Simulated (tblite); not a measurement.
**GFN1-xTB run of C4H4S (SMILES CC1=C=CS1)**

Aim: the vertical singlet–triplet gap of C4H4S at GFN1-xTB, from 2 runs. 

The calculation is run with tblite 0.8.0.

17 further runs of the same task are left out: 17 set aside as unsound or not needed.

### 1 The system as given

C4H4S has 9 atoms, charge 0, and is taken as a singlet. SMILES: `CC1=C=CS1`. The coordinates come from a GFN2-xTB relaxation.

Bond lengths: C1–C2 1.468 Å, C2–C3 1.337 Å, C3–C4 1.360 Å, C2–S5 1.869 Å, C4–S5 1.845 Å, C1–H6 1.090 Å, C1–H7 1.093 Å, C1–H8 1.089 Å, C4–H9 1.072 Å. Some angles: C1–C2–C3 139.7°, C1–C2–S5 127.4°, C3–C2–S5 73.1°, C2–C3–C4 121.6°, C3–C4–S5 73.5°, C2–S5–C4 78.7°, C2–C1–H6 108.3°, C2–C1–H7 113.0°, C2–C1–H8 109.7°, C3–C4–H9 127.6°.

### 2 Energy and gradient at GFN1-xTB

Input file xtb_job.py:

```python
# GFN1-xTB energy and gradient
import json
import numpy as np
from tblite.interface import Calculator

symbols = ["C", "C", "C", "C", "S", "H", "H", "H", "H"]
numbers = np.array([6, 6, 6, 6, 16, 1, 1, 1, 1])
positions = np.array([  # bohr
    [-0.259837, -1.150881, -2.701439],
    [-0.479424, 0.302224, -0.348258],
    [-0.754776, -0.081882, 2.134559],
    [-0.259667, 1.768255, 3.848503],
    [2.051884, 2.161223, 1.268157],
    [-2.039808, -2.136260, -3.020822],
    [1.268006, -2.541153, -2.652193],
    [0.069580, 0.130731, -4.278567],
    [0.404061, 1.547761, 5.750040],
])

calculator = Calculator("GFN1-xTB", numbers, positions, charge=0, uhf=0)
calculator.set("accuracy", 0.1)
calculator.add("spin-polarization", 1.0)
result = calculator.singlepoint()

print(f"Total energy: {result.get('energy') * 27.211386:.8f} eV")
eps = np.atleast_2d(result.get("orbital-energies")) * 27.211386
occ = np.atleast_2d(result.get("orbital-occupations"))
filled = occ.sum(axis=0) if eps.shape[0] == 1 else occ[0]
homo = np.nonzero(filled > 0.5)[0].max()
print(f"HOMO {eps[0, homo]:.4f} eV")
if homo + 1 < eps.shape[1]:
    print(f"LUMO {eps[0, homo + 1]:.4f} eV, gap {eps[0, homo + 1] - eps[0, homo]:.4f} eV")
mu = result.get("dipole") * 2.541746
print(f"Dipole moment: {np.linalg.norm(mu):.4f} D, components " + " ".join(f"{c:.4f}" for c in mu))
q = result.get("charges")
g = result.get("gradient")
print("atom     charge      dE/dx        dE/dy        dE/dz   (Eh/bohr)")
for i, s in enumerate(symbols):
    print(f"{s:<2}{i + 1:<3} {q[i]:9.4f} {g[i, 0]:12.7f} {g[i, 1]:12.7f} {g[i, 2]:12.7f}")
print(f"gradient norm {np.linalg.norm(g):.6f} Eh/bohr")
out = {k: np.asarray(result.get(k)).tolist() for k in ("energy", "gradient", "charges", "dipole", "orbital-energies", "orbital-occupations")}
out.update(symbols=symbols, positions=(positions * 0.529177210903).tolist())
json.dump(out, open("results.json", "w"))
```

Started as:

```
$ python xtb_job.py
```

The log of the run:

```text
------------------------------------------------------------
  cycle        total energy    energy error   density error
------------------------------------------------------------
      1     -14.11524538992  -1.4296818E+01   4.0950393E-01
      2     -14.11994503452  -4.6996446E-03   2.4969821E-01
      3     -14.09273971777   2.7205317E-02   8.0097620E-02
      4     -14.12398284364  -3.1243126E-02   6.6112324E-03
      5     -14.12409200004  -1.0915640E-04   1.6121035E-03
      6     -14.12410177377  -9.7737319E-06   4.6733815E-04
      7     -14.12410253043  -7.5665236E-07   1.4893083E-04
      8     -14.12410256308  -3.2649554E-08   9.4609033E-05
      9     -14.12410258982  -2.6743894E-08   2.6440271E-05
     10     -14.12410259087  -1.0535999E-09   5.4600958E-06
     11     -14.12410259098  -1.0852830E-10   3.9705373E-07
------------------------------------------------------------

 total:                                   0.021 sec
Total energy: -384.33640751 eV
HOMO -10.0040 eV
LUMO -7.8181 eV, gap 2.1859 eV
Dipole moment: 1.9708 D, components 1.1745 -1.3271 -0.8622
atom     charge      dE/dx        dE/dy        dE/dz   (Eh/bohr)
C 1     -0.0671   -0.0008518    0.0018870    0.0029786
C 2     -0.0341   -0.0018822   -0.0034172   -0.0082276
C 3      0.0642    0.0026510   -0.0027153   -0.0003348
C 4     -0.1188    0.0008739    0.0028899    0.0029208
S 5     -0.0016    0.0004104   -0.0003945    0.0031200
H 6      0.0432    0.0006807    0.0004882    0.0007789
H 7      0.0358   -0.0009030    0.0009304    0.0005985
H 8      0.0389    0.0000151    0.0000742    0.0013120
H 9      0.0395   -0.0009941    0.0002573   -0.0031464
gradient norm 0.012422 Eh/bohr
```

Wall time 0.37 s (1 thread of Intel Xeon at 2.50GHz (Skylake/Cascade Lake), shared host).

### 3 The triplet

Input file xtb_job.py:

```python
import json
import numpy as np
from ase import Atoms
from ase.units import Bohr
from tblite.ase import TBLite
from ase.units import Debye

molecule = Atoms(["C", "C", "C", "C", "S", "H", "H", "H", "H"], positions=Bohr * np.array([
    [-0.259837, -1.150881, -2.701439],
    [-0.479424, 0.302224, -0.348258],
    [-0.754776, -0.081882, 2.134559],
    [-0.259667, 1.768255, 3.848503],
    [2.051884, 2.161223, 1.268157],
    [-2.039808, -2.136260, -3.020822],
    [1.268006, -2.541153, -2.652193],
    [0.069580, 0.130731, -4.278567],
    [0.404061, 1.547761, 5.750040],
]))
start = molecule.get_positions()

molecule.calc = TBLite(
    method="GFN1-xTB",
    multiplicity=3,
    accuracy=0.1,
    spin_polarization=1.0,
    verbosity=0,
)
print(f"Energy: {molecule.get_potential_energy():.6f} eV")
print(f"Dipole: {np.linalg.norm(molecule.get_dipole_moment()) / Debye:.4f} D")
print("Charges:", np.round(molecule.get_charges(), 4))
print("Forces (eV/angstrom):")
for a, F in zip(molecule, molecule.get_forces()):
    print(f"{a.symbol:<2} {F[0]:11.6f} {F[1]:11.6f} {F[2]:11.6f}")
json.dump(dict(energy=molecule.get_potential_energy(), forces=molecule.get_forces().tolist(), dipole=molecule.get_dipole_moment().tolist(), charges=molecule.get_charges().tolist(),
               symbols=molecule.get_chemical_symbols(), start=start.tolist(), final=molecule.positions.tolist()), open("results.json", "w"))
```

Started as:

```
$ python xtb_job.py
```

The log of the run:

```text
Energy: -382.223758 eV
Dipole: 1.1541 D
Charges: [-0.0733  0.0513 -0.1016  0.0098 -0.0584  0.045   0.0524  0.039   0.0359]
Forces (eV/angstrom):
C    -0.363317    0.041640    0.017801
C     1.635908    1.562929   -0.940985
C    -4.497355   -4.946189    2.391120
C     1.760624    1.141810   -0.732287
S     1.792748    2.288209   -0.865038
H    -0.037049   -0.102997   -0.071297
H     0.048224    0.036404    0.103688
H     0.048857   -0.032271   -0.084890
H    -0.388639    0.010464    0.181890
```

Run time: 0.4 s. Hardware: 1 thread of Intel Xeon at 2.50GHz (Skylake/Cascade Lake), shared host.

### 4 Summary of results

At GFN1-xTB:

```
                                        quantity         value
                           singlet: total energy  -14.12410 Eh
                          singlet: dipole moment        1.97 D
                            singlet: HOMO energy     -10.00 eV
                            singlet: LUMO energy      -7.82 eV
                          singlet: HOMO–LUMO gap       2.19 eV
               singlet: largest force on an atom    0.468 eV/Å
                           triplet: total energy  -14.04646 Eh
                          triplet: dipole moment        1.15 D
               triplet: largest force on an atom    7.100 eV/Å
vertical energy of the triplet above the singlet      2.113 eV
```

At this shape the triplet lies 2.11 eV (204 kJ/mol) above the singlet. The largest force (singlet) is 0.47 eV/Å: the shape isn't a stationary point for this species at this level. Mulliken charges (triplet) run from -0.10 on C3 to +0.05 on H7.
